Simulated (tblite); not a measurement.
# C4H6F2 (SMILES FC1CC(F)C1): GFN1-xTB

What is the energy difference between two shapes of C4H6F2 at GFN1-xTB? 

Program for the calculation: tblite 0.8.0.

15 further runs of the same task are left out: 15 set aside as unsound or not needed.

## (1) The molecule

C4H6F2: 12 atoms, total charge 0, spin state singlet. SMILES: `FC1CC(F)C1`. Geometry: optimised at GFN1-xTB.

Bond lengths: F1–C2 1.364 Å, C2–C3 1.535 Å, C3–C4 1.535 Å, C4–F5 1.364 Å, C2–C6 1.535 Å, C4–C6 1.535 Å, C2–H7 1.096 Å, C3–H8 1.089 Å, C3–H9 1.089 Å, C4–H10 1.096 Å, C6–H11 1.089 Å, C6–H12 1.089 Å. Some angles: F1–C2–C3 113.6°, F1–C2–C6 113.6°, C3–C2–C6 90.6°, C2–C3–C4 88.5°, C3–C4–F5 113.6°, C3–C4–C6 90.6°, F5–C4–C6 113.6°, C2–C6–C4 88.5°, F1–C2–H7 107.2°, C3–C2–H7 115.7°.

## (2) Vibrational wavenumbers at GFN1-xTB

The input, molecule.xyz:

```xyz
12

F     -1.911387     0.899328     0.569866
C     -0.974347     0.405966    -0.289511
C      0.425538     1.000278    -0.080655
C      0.970304    -0.429093     0.048356
F      1.679240    -0.642550     1.193707
C     -0.458799    -0.987553     0.096264
H     -1.382886     0.497612    -1.302030
H      0.826351     1.605125    -0.892744
H      0.495010     1.543061     0.861033
H      1.588957    -0.778552    -0.785700
H     -0.689172    -1.801536    -0.589548
H     -0.750809    -1.257287     1.110262
```

The input, calc.py:

```python
import json
import numpy as np
from tblite.interface import Calculator
from tblite.interface import symbols_to_numbers
from ase.data import atomic_masses

symbols = list(map(str, np.loadtxt("molecule.xyz", skiprows=2, usecols=0, dtype=str, ndmin=1)))
numbers = np.array(symbols_to_numbers(symbols))
positions = np.loadtxt("molecule.xyz", skiprows=2, usecols=(1, 2, 3), ndmin=2) / 0.529177210903

calc = Calculator("GFN1-xTB", numbers, positions, charge=0, uhf=0)
calc.set("verbosity", 0)
calc.set("accuracy", 0.01)
sp = calc.singlepoint()
h = 0.005  # bohr
n = positions.size
H, D = np.zeros((n, n)), np.zeros((n, 3))
for a in range(n):
    g, d = [], []
    for sign in (1, -1):
        x = positions.ravel().copy()
        x[a] += sign * h
        calc.update(x.reshape(-1, 3))
        y = calc.singlepoint()
        g.append(y.get('gradient').ravel())
        d.append(y.get('dipole'))
    H[a], D[a] = (g[0] - g[1]) / (2 * h), (d[0] - d[1]) / (2 * h)
mass = np.repeat(atomic_masses[numbers], 3)
H = (H + H.T) / 2 / np.sqrt(np.outer(mass, mass))
# project out translations and rotations
com = positions - atomic_masses[numbers] @ positions / atomic_masses[numbers].sum()
T = [np.tile(v, len(numbers)) for v in np.eye(3)] + [np.cross(com, v).ravel() for v in np.eye(3)]
U, sv, _ = np.linalg.svd((np.array(T) * np.sqrt(mass)).T)
Q = U[:, (sv > 1e-3 * sv.max()).sum():]
w, V = np.linalg.eigh(Q.T @ H @ Q)
freq = np.sign(w) * np.sqrt(np.abs(w)) * 5140.487
inten = (((Q @ V).T / np.sqrt(mass)) @ D) ** 2
inten = inten.sum(axis=1) * 974.88
print(f"E = {sp.get('energy'):.8f} Eh, max gradient {np.abs(sp.get('gradient')).max():.2e} Eh/bohr")
print("mode   frequency/cm^-1   IR/(km/mol)")
for i, (v, s) in enumerate(zip(freq, inten), 1):
    print(f"{i:4d} {v:14.2f} {s:14.3f}")
zpe = freq[freq > 0].sum() / 2 / 219474.63
print(f"imaginary modes: {(freq < -10).sum()}, zero-point energy {zpe:.6f} Eh = {zpe * 27.211386:.4f} eV")
out = {k: np.asarray(sp.get(k)).tolist() for k in ("energy", "gradient", "charges", "dipole", "orbital-energies", "orbital-occupations")}
out.update(symbols=symbols, positions=(positions * 0.529177210903).tolist(), frequencies=freq.tolist(), intensities=inten.tolist(), zpe=zpe)
json.dump(out, open("results.json", "w"))
```

Run with:

```
$ python calc.py
```

Log:

```text
E = -21.97281190 Eh, max gradient 1.63e-05 Eh/bohr
mode   frequency/cm^-1   IR/(km/mol)
   1          78.58          4.423
   2         342.71         14.439
   3         394.77          0.000
   4         398.16         15.378
   5         410.17          0.101
   6         624.88          0.595
   7         786.53          0.072
   8         866.10          7.106
   9         947.42          1.386
  10         965.09          0.000
  11        1033.18         46.659
  12        1052.13          0.000
  13        1059.91         20.549
  14        1098.45         10.931
  15        1154.66        106.518
  16        1172.68         37.248
  17        1188.69          0.000
  18        1204.62          0.000
  19        1233.47         36.048
  20        1242.02         11.558
  21        1314.36        110.186
  22        1318.33         12.885
  23        1409.80         37.464
  24        1418.98          0.149
  25        3002.38         13.250
  26        3002.53         38.308
  27        3050.40          8.474
  28        3052.06          1.433
  29        3091.42          3.543
  30        3092.65          7.044
imaginary modes: 0, zero-point energy 0.093421 Eh = 2.5421 eV
```

Run time: 1.8 s. Hardware: 1 thread of Intel Xeon at 2.50GHz (Skylake/Cascade Lake), shared host.

## (3) The distorted shape: energy and gradient at GFN1-xTB

The input, calc.py:

```python
import json
import numpy as np
from ase import Atoms
from tblite.ase import TBLite
from ase.units import Debye

molecule = Atoms(
    symbols=["F", "C", "C", "C", "F", "C", "H", "H", "H", "H", "H", "H"],
    positions=[
        [-1.914047, 0.925650, 0.851714],
        [-0.836947, 0.387550, 0.190114],
        [0.528553, 0.992650, 0.522914],
        [1.078853, -0.435150, 0.523014],
        [1.966653, -0.740850, 1.525914],
        [-0.344347, -0.969450, 0.697614],
        [-1.186600, 0.400600, -1.411000],
        [0.962753, 1.732450, -0.148086],
        [0.514653, 1.374150, 1.545914],
        [1.541153, -0.725050, -0.423586],
        [-0.642547, -1.876150, 0.173114],
        [-0.568047, -1.059450, 1.762514],
    ],
)
start = molecule.get_positions()

molecule.calc = TBLite(
    method="GFN1-xTB",
    multiplicity=1,
    accuracy=0.1,
    spin_polarization=1.0,
    verbosity=0,
)
print(f"Energy: {molecule.get_potential_energy():.6f} eV")
print(f"Dipole: {np.linalg.norm(molecule.get_dipole_moment()) / Debye:.4f} D")
print("Charges:", np.round(molecule.get_charges(), 4))
print("Forces (eV/angstrom):")
for a, F in zip(molecule, molecule.get_forces()):
    print(f"{a.symbol:<2} {F[0]:11.6f} {F[1]:11.6f} {F[2]:11.6f}")
json.dump(dict(energy=molecule.get_potential_energy(), forces=molecule.get_forces().tolist(), dipole=molecule.get_dipole_moment().tolist(), charges=molecule.get_charges().tolist(),
               symbols=molecule.get_chemical_symbols(), start=start.tolist(), final=molecule.positions.tolist()), open("results.json", "w"))
```

Run with:

```
$ python calc.py
```

Log:

```text
Energy: -595.905722 eV
Dipole: 1.7527 D
Charges: [-0.2629  0.2327 -0.088   0.2283 -0.2818 -0.088  -0.018   0.0487  0.0732
  0.034   0.0487  0.0732]
Forces (eV/angstrom):
F     0.850016   -0.444265   -0.742031
C    -1.152938    0.235642   -3.104486
C    -0.162320    0.189381   -0.060418
C     0.180968   -0.083612   -0.035521
F    -0.432191    0.169023   -0.262803
C    -0.252694   -0.013518   -0.045312
H     0.906053   -0.007332    4.447428
H     0.004629   -0.087378   -0.027008
H    -0.034072    0.113373   -0.055560
H     0.137138   -0.064518   -0.036517
H     0.065650    0.050880   -0.038878
H    -0.110241   -0.057677   -0.038893
```

Run time: 0.65 s. Hardware: 1 thread of Intel Xeon at 2.50GHz (Skylake/Cascade Lake), shared host.

## (4) What came out

Level: GFN1-xTB.

| quantity | value |
| --- | --- |
| first shape: total energy | -21.97281 Eh |
| first shape: dipole moment | 2.90 D |
| first shape: HOMO energy | -12.89 eV |
| first shape: LUMO energy | -3.74 eV |
| first shape: HOMO–LUMO gap | 9.15 eV |
| first shape: largest force on an atom | 0.001 eV/Å |
| first shape: lowest harmonic wavenumber | 79 cm⁻¹ |
| first shape: highest harmonic wavenumber | 3093 cm⁻¹ |
| first shape: zero-point energy | 245.3 kJ/mol |
| distorted shape: total energy | -21.89913 Eh |
| distorted shape: dipole moment | 1.75 D |
| distorted shape: largest force on an atom | 4.539 eV/Å |
| energy change with the atoms displaced | 2.005 eV |

In words: With the atoms displaced the energy rises by 2.00 eV (193 kJ/mol). All 30 modes (first shape) are real, so the shape is a minimum at this level. Mulliken charges (distorted shape) run from -0.28 on F5 to +0.23 on C2.
